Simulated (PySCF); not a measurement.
Gas-phase reaction: 3 CH₃COOH → 2 HCOOH + 2 CH₃CHO (ethanal)

Energies from PySCF, thermal terms from the rigid-rotor harmonic-oscillator model, ideal gas at 1 bar. The comparison is the NASA 1993 polynomial table, which mixes measured and estimated data. † marks an energy on the PBE0/def2-TZVP geometry and frequencies; other levels use their own. MP2 and CCSD(T) freeze the core. 6-31G* has spherical d functions here. All species are closed-shell singlets. B3LYP is the form with VWN-RPA correlation. MP2 isn't extrapolated to the basis-set limit; its ΔH°(298 K) is 206.1 kJ in def2-SVP and 208.5 kJ in def2-TZVPP. CCSD(T) isn't extrapolated to the basis-set limit; its ΔH°(298 K) is 193.9 kJ in def2-SVP and 198.7 kJ in def2-TZVPP. The harmonic model lacks anharmonicity and excited electronic states, which grow with temperature; levels with a mode under 35 cm⁻¹ are left out. Internal rotation in CH₃COOH, HCOOH, CH₃CHO (ethanal) is treated as a harmonic vibration of one conformer, which makes the entropy rough.

| level | ΔH°(298 K), kJ | minus table | ΔG°(1600 K), kJ |
|---|---|---|---|
| table | 207.2 | - | -68.5 |
| B3LYP/6-31G* | 182.2 | -25.0 | -52.4 |
| BLYP/def2-TZVP† | 155.6 | -51.6 | -78.1 |
| CCSD(T)/def2-TZVPP† | 198.7 | -8.5 | -35.0 |
| HF/def2-TZVP† | 179.8 | -27.4 | -53.9 |
| M06-2X/def2-TZVP† | 212.8 | 5.6 | -20.8 |
| MP2/def2-TZVPP† | 208.5 | 1.3 | -25.1 |
| PBE/def2-SVP | 207.2 | 0.0 | -24.0 |
| PBE0/def2-QZVP† | 214.9 | 7.7 | -18.7 |
| PBE0/def2-SVP† | 227.4 | 20.2 | -6.2 |
| ωB97M-V/def2-TZVP† | 208.9 | 1.7 | -24.7 |
